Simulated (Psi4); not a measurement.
# [BPH4]− (SMILES [BH2-]P) at UPBE0/3-21G (sweep point 2)

Aim: the energy change on altering one bond length of [BPH4]− at UPBE0/3-21G (sweep point 2), from 2 runs. 

The calculation is run with Psi4 1.11.

### Step 1. The system as given

The species is [BPH4]− (6 atoms), meant as a doublet with charge -1. As SMILES, `[BH2-]P`. Geometry: relaxed at GFN2-xTB.

Bond lengths: B1–P2 1.844 Å, B1–H3 1.195 Å, B1–H4 1.190 Å, P2–H5 1.440 Å, P2–H6 1.441 Å. Angles: B1–P2–H5 104.9°, B1–P2–H6 105.2°, P2–B1–H3 122.3°, P2–B1–H4 117.6°, H5–P2–H6 84.4°, H3–B1–H4 120.1°.

### Step 2. A single-point energy at UPBE0/3-21G (sweep point 2)

The input, calc.dat:

```
memory 1600 mb

molecule system {
  -1 2
  B      0.058330    -0.904490    -0.063420
  P      0.594500     0.859390    -0.069700
  H     -1.074820    -1.226640     0.137320
  H      0.887520    -1.733390    -0.266300
  H     -0.421990     1.553630    -0.816460
  H     -0.043540     1.451500     1.078550
  symmetry c1
}

set globals {
  basis 3-21G
  reference uks
  puream true
  scf_type pk
  dft_radial_points 99
  dft_spherical_points 590
  maxiter 150
}

result, w = energy("pbe0", return_wfn=True)
print_variables()
```

Launch:

```sh
psi4 -n 1 calc.dat calc.out
```

calc.out:

```text
[...]
  Running in c1 symmetry.
[...]
  Nuclear repulsion =   46.180807373407774
[...]
  Multiplicity = 2
[...]
  Nalpha       = 13
  Nbeta        = 12
[...]
    Number of basis functions: 30
[...]
   @UKS iter   1:  -366.32051705327569   -2.60025e-01   1.54868e-02 ADIIS/DIIS
[...]
   @UKS iter   8:  -366.48476245409080   -3.77150e-08   8.50275e-07 DIIS
[...]
   @S^2 Observed:                7.553618853E-01
[...]
    Orbital Energies [Eh]
    ---------------------
    Alpha Occupied:
       1A    -76.426028     2A     -6.468798     3A     -6.329321
       4A     -4.466111     5A     -4.465230     6A     -4.459430
       7A     -0.447907     8A     -0.269676     9A     -0.172682
      10A     -0.145337    11A     -0.106445    12A     -0.025988
      13A      0.067419
    Alpha Virtual:
      14A      0.275264    15A      0.310287    16A      0.346005
      17A      0.420925    18A      0.460002    19A      0.633324
      20A      0.664353    21A      0.667194    22A      0.706492
      23A      0.725124    24A      0.748146    25A      0.863017
[...]
  @UKS Final Energy:  -366.48476245409080
   => Energetics <=
    Nuclear Repulsion Energy =             46.1808073734077738
    One-Electron Energy =                -602.4642656471675082
    Two-Electron Energy =                 211.5662795676019243
    DFT Exchange-Correlation Energy =     -21.7675837479329850
    Empirical Dispersion Energy =           0.0000000000000000
    VV10 Nonlocal Energy =                  0.0000000000000000
    Total Energy =                       -366.4847624540907987
[...]
 Multipole Moments:
 ------------------------------------------------------------------------------------
     Multipole            Electronic (a.u.)      Nuclear  (a.u.)        Total (a.u.)
 ------------------------------------------------------------------------------------
 L = 1.  Multiply by 2.5417464519 to convert [e a0] to [Debye]
 Dipole X            :          2.0067970           -1.9647676            0.0420294
 Dipole Y            :          1.6049440           -0.5670128            1.0379312
 Dipole Z            :         -0.3094978            0.3604188            0.0509210
 Magnitude           :                                                    1.0400292
[...]
```

Wall time 7.8 s (1 thread of Intel Xeon Platinum 8488C (Sapphire Rapids), shared host); peak memory 0.48 GiB.

### Step 3. The distorted shape

The input, calc.dat:

```
memory 1.6 GB

molecule molecule1 {
  -1 2
  B     -0.356261    -0.490044     0.038019
  P      0.179909     1.273836     0.031739
  H     -1.489411    -0.812194     0.238759
  H      0.887520    -1.733390    -0.266300
  H     -0.836581     1.968076    -0.715021
  H     -0.458131     1.865946     1.179989
  symmetry c1
}

set basis 3-21G
set reference uks
set puream true
set scf_type pk
set dft_radial_points 99
set dft_spherical_points 590
set maxiter 150

energy("pbe0")
print_variables()
```

Launch:

```sh
psi4 -i calc.dat -o calc.out -n 1
```

calc.out:

```text
[...]
  Running in c1 symmetry.
[...]
  Nuclear repulsion =   44.873264460099001
[...]
  Multiplicity = 2
[...]
  Nalpha       = 13
  Nbeta        = 12
[...]
    Number of basis functions: 30
[...]
   @UKS iter   1:  -366.27805436782324   -3.31513e-01   1.45220e-02 DIIS/ADIIS
[...]
   @UKS iter  10:  -366.42826141784445   -6.43217e-09   2.61413e-07 DIIS
[...]
   @S^2 Observed:                7.631697395E-01
[...]
    Orbital Energies [Eh]
    ---------------------
    Alpha Occupied:
       1A    -76.440858     2A     -6.525130     3A     -6.344522
       4A     -4.481175     5A     -4.480423     6A     -4.474605
       7A     -0.463565     8A     -0.264552     9A     -0.186474
      10A     -0.161665    11A     -0.064211    12A     -0.033658
      13A      0.052945
    Alpha Virtual:
      14A      0.255871    15A      0.264780    16A      0.307899
      17A      0.345770    18A      0.441289    19A      0.622652
      20A      0.654153    21A      0.676044    22A      0.694256
      23A      0.705571    24A      0.773241    25A      0.882035
[...]
  @UKS Final Energy:  -366.42826141784445
   => Energetics <=
    Nuclear Repulsion Energy =             44.8732644600990014
    One-Electron Energy =                -599.5002620109137297
    Two-Electron Energy =                 209.8855955602108168
    DFT Exchange-Correlation Energy =     -21.6868594272405062
    Empirical Dispersion Energy =           0.0000000000000000
    VV10 Nonlocal Energy =                  0.0000000000000000
    Total Energy =                       -366.4282614178443964
[...]
 Multipole Moments:
 ------------------------------------------------------------------------------------
     Multipole            Electronic (a.u.)      Nuclear  (a.u.)        Total (a.u.)
 ------------------------------------------------------------------------------------
 L = 1.  Multiply by 2.5417464519 to convert [e a0] to [Debye]
 Dipole X            :          1.2754851           -1.5931376           -0.3176525
 Dipole Y            :          2.4599369           -0.9385128            1.5214242
 Dipole Z            :         -0.1235212            0.2694912            0.1459700
 Magnitude           :                                                    1.5610708
[...]
```

It took 8.1 s on 1 thread of Intel Xeon Platinum 8488C (Sapphire Rapids), shared host; peak memory 0.47 GiB.

### Step 4. Results

At UPBE0/3-21G (sweep point 2):

| quantity | value |
| --- | --- |
| first shape: total energy | -366.48476 Eh |
| first shape: HOMO energy (highest over α and β) | 1.83 eV |
| first shape: LUMO energy (lowest over α and β) | 5.35 eV |
| first shape: ⟨S²⟩ | 0.755 |
| distorted shape: total energy | -366.42826 Eh |
| distorted shape: HOMO energy (highest over α and β) | 1.44 eV |
| distorted shape: LUMO energy (lowest over α and β) | 5.05 eV |
| distorted shape: ⟨S²⟩ | 0.763 |
| energy change with the B1–H4 bond stretched from 1.190 to 1.785 Å | 1.537 eV |

What this shows: With the B1–H4 bond stretched from 1.190 to 1.785 Å the energy rises by 1.54 eV (35 kcal/mol). The first shape isn't relaxed at this level, so the change isn't measured from a minimum. The HOMO (first shape) lies at positive energy, 1.83 eV; only total energies tell whether the electron is bound. The HOMO (distorted shape) lies at positive energy, 1.44 eV; only total energies tell whether the electron is bound.
